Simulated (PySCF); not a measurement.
**One shape, several levels: CHNS (SMILES N=C=S)**

Aim: a comparison of 6 runs (MP2/STO-6G, CCSDT(Q)/STO-6G, CCSDT/STO-6G, CISD/STO-6G, CCSD(T)/STO-6G, FCI/STO-6G) of CHNS. 

Program for the calculation: PySCF 2.14.0.

2 further runs of the same task are left out: 2 set aside as unsound or not needed.

## 1. The molecule

The species is CHNS (4 atoms), meant as a singlet with charge 0. SMILES: `N=C=S`. Geometry: relaxed at PBE0-D4/def2-TZVP.

Bond lengths: N1–C2 1.197 Å, C2–S3 1.563 Å, N1–H4 1.004 Å. Angles: N1–C2–S3 174.4°, C2–N1–H4 132.5°.

## 2. The energy at MP2/STO-6G (run 1)

job.py

```python
from pyscf import gto, scf, mp

mol = gto.M(
    atom='''
N     -0.250070     0.634650    -0.475270
C      0.306250    -0.206190     0.170680
S      1.162880    -1.237190     0.975330
H     -1.219070     0.808720    -0.670740
''',
    max_memory=1860,
    basis='sto-6g',
    verbose=3,
)

mf = scf.RHF(mol)
mf.conv_tol = 1e-10
mf.kernel()
if not mf.converged:
    mf = mf.newton().run(mf.mo_coeff, mf.mo_occ)

pt = mp.MP2(mf, frozen=7).run()
etot = pt.e_tot
print('E(%s) = %.9f' % ('MP2', etot))
```

Command:

```console
$ OMP_NUM_THREADS=1 python job.py
```

The log of the run:

```text
converged SCF energy = -488.719466301564
E(RMP2) = -488.89998641771  E_corr = -0.180520116145527
E(SCS-RMP2) = -488.896543741468  E_corr = -0.177077439904112
E(MP2) = -488.899986418
```

Run time: 1.1 s. Hardware: 1 thread of Arm Neoverse V1, shared host; peak memory 0.12 GiB.

## 3. A single-point energy at CCSDT(Q)/STO-6G (run 2)

run.py

```python
from pyscf import gto, scf, cc

mol = gto.M(
    atom='''
N     -0.472564     1.199315    -0.898130
C      0.578729    -0.389643     0.322538
S      2.197525    -2.337950     1.843107
H     -2.303708     1.528259    -1.267515
''',
    max_memory=1860,
    basis='sto-6g',
    verbose=3,
    unit='bohr',
)

myscf = scf.RHF(mol)
myscf.conv_tol = 1e-10
myscf.kernel()
if not myscf.converged:
    myscf = myscf.newton().run(myscf.mo_coeff, myscf.mo_occ)

mycc = cc.CCSDT(myscf, frozen=7)
mycc.kernel()
e_bracket, e_q = mycc.ccsdt_q()
etot = mycc.e_tot + e_q
print('Final energy', etot)
```

Command:

```console
$ OMP_NUM_THREADS=1 python run.py
```

The log of the run:

```text
converged SCF energy = -488.719466300258
_make_eris_incore_RCCSDT

WARN: A large `blksize` is being used, which may cause large memory consumption
      for storing contraction intermediates. If memory is sufficient, consider using
      `pyscf.cc.rccsdt_highm.RCCSDT` instead.

RCCSDT converged
E(RCCSDT) = -488.9196392168082   E_corr = -0.2001729165498687
E_corr(same-spin) = -0.0406600659393574
E_corr(oppo-spin) = -0.159512850610511
_make_eris_incore_RCCSDT
Final energy -488.9201886483438
```

It took 2.4 s on 1 thread of Arm Neoverse V1, shared host; peak memory 0.11 GiB.

Runs 3 to 4 aren't shown in full; the table further down has their settings and results.

## 4. A single-point energy at CCSD(T)/STO-6G (run 5)

start.xyz

```xyz
4
CHNS
N     -0.250070     0.634650    -0.475270
C      0.306250    -0.206190     0.170680
S      1.162880    -1.237190     0.975330
H     -1.219070     0.808720    -0.670740
```

calc.py

```python
from pyscf import gto, scf, cc

system = gto.Mole()
system.atom = 'start.xyz'
system.basis = 'sto-6g'
system.charge = 0
system.spin = 0
system.verbose = 4
system.max_memory = 1860
system.build()

calc0 = scf.RHF(system)
calc0.conv_tol = 1e-10
calc0.kernel()
if not calc0.converged:
    calc0 = calc0.newton().run(calc0.mo_coeff, calc0.mo_occ)

mycc = cc.CCSD(calc0, frozen=7)
mycc.kernel()
e_t = mycc.ccsd_t()
energy = mycc.e_tot + e_t
print('E(%s) = %.9f' % ('CCSD(T)', energy))
```

Command:

```console
$ OMP_NUM_THREADS=1 python calc.py
```

The log of the run:

```text
PySCF version 2.14.0

[INPUT] num. atoms = 4
[INPUT] num. electrons = 30
[INPUT] charge = 0
[INPUT] spin (= nelec alpha-beta = 2S) = 0
[INPUT] symmetry False subgroup None
[INPUT] Mole.unit = angstrom
[INPUT] Symbol           X                Y                Z      unit          X                Y                Z       unit  Magmom
[INPUT]  1 N     -0.250070000000   0.634650000000  -0.475270000000 AA   -0.472563811970   1.199314684955  -0.898130135222 Bohr   0.0
[INPUT]  2 C      0.306250000000  -0.206190000000   0.170680000000 AA    0.578728625648  -0.389642629624   0.322538454941 Bohr   0.0
[INPUT]  3 S      1.162880000000  -1.237190000000   0.975330000000 AA    2.197524715734  -2.337950264051   1.843106581072 Bohr   0.0
[INPUT]  4 H     -1.219070000000   0.808720000000  -0.670740000000 AA   -2.303708426674   1.528259311458  -1.267514900791 Bohr   0.0

nuclear repulsion = 80.2012613194395
number of shells = 12
number of NR pGTOs = 120
number of NR cGTOs = 20
basis = sto-6g
ecp = {}

[... 41 lines left out ...]
converged SCF energy = -488.719466301564
[... 12 lines left out ...]
Init t2, MP2 energy = -488.899986408194  E_corr(MP2) -0.180520106629473
[... 14 lines left out ...]
CCSD converged
[... 2 lines left out ...]
E(CCSD(T)) = -488.919017964
```

It took 1.1 s on 1 thread of Arm Neoverse V1, shared host; peak memory 0.1 GiB.

## 5. A single-point energy at FCI/STO-6G (run 6)

run.py

```python
# isothiocyanic acid
from pyscf import gto, mcscf
from pyscf import fci

mol = gto.Mole()
mol.atom = 'N -0.250070 0.634650 -0.475270; C 0.306250 -0.206190 0.170680; S 1.162880 -1.237190 0.975330; H -1.219070 0.808720 -0.670740'
mol.basis = 'sto-6g'
mol.max_memory = 1860
mol.charge = 0
mol.verbose = 3
mol.build()

mf = mol.RHF()
mf.conv_tol = 1e-10
mf.kernel()
if not mf.converged:
    mf = mf.newton().run(mf.mo_coeff, mf.mo_occ)

cas = mcscf.CASCI(mf, mf.mo_coeff.shape[-1] - 7, (mol.nelec[0] - 7, mol.nelec[1] - 7))  # full CI above the frozen core
cas.fcisolver = fci.direct_spin0.FCI(mol)  # even spin states alone
cas.kernel()
print('<S^2> = %.4f' % cas.fcisolver.spin_square(cas.ci, cas.ncas, cas.nelecas)[0])
energy = cas.e_tot
print('Final energy', energy)
```

Command:

```console
$ OMP_NUM_THREADS=1 python run.py
```

The log of the run:

```text
converged SCF energy = -488.719466301564
CASCI E = -488.920186832523  E(CI) = -52.7820786601949  S^2 = 0.0000000
<S^2> = 0.0000
Final energy -488.9201868325226
```

Run time: 35 s. Hardware: 1 thread of Arm Neoverse V1, shared host; peak memory 0.48 GiB.

## 6. Overview of the runs

```
run            level  energy (Eh)  dipole moment (D) of the reference  HOMO energy (eV)  LUMO energy (eV)  wall time
  1       MP2/STO-6G  -488.899986                                1.81             -6.78              6.76      1.1 s
  2  CCSDT(Q)/STO-6G  -488.920189                                1.81             -6.78              6.76      2.4 s
  3     CCSDT/STO-6G  -488.919639                                1.81             -6.78              6.76      1.8 s
  4      CISD/STO-6G  -488.892646                                1.81             -6.78              6.76     0.97 s
  5   CCSD(T)/STO-6G  -488.919018                                1.81             -6.78              6.76      1.1 s
  6       FCI/STO-6G  -488.920187                                1.81             -6.78              6.76       35 s
```

## 7. Outcome

```
                                          quantity          value
                               run 6: total energy  -488.92019 Eh
       run 6: dipole moment (Hartree–Fock density)         1.81 D
        run 6: HOMO energy (Hartree–Fock orbitals)       -6.78 eV
        run 6: LUMO energy (Hartree–Fock orbitals)        6.76 eV
      run 6: HOMO–LUMO gap (Hartree–Fock orbitals)       13.54 eV
run 6: correlation energy (7 core orbitals frozen)     -200.7 mEh
```

What this shows: Against full CI in this basis: MP2 +20.2 mEh; CCSDT(Q) -0.0 mEh; CCSDT +0.5 mEh; CISD +27.5 mEh; CCSD(T) +1.2 mEh. In runs 1, 2, 3, 4, 5, 6 the basis is minimal, so the values are rough. All runs together took 42 s, the longest 35 s.
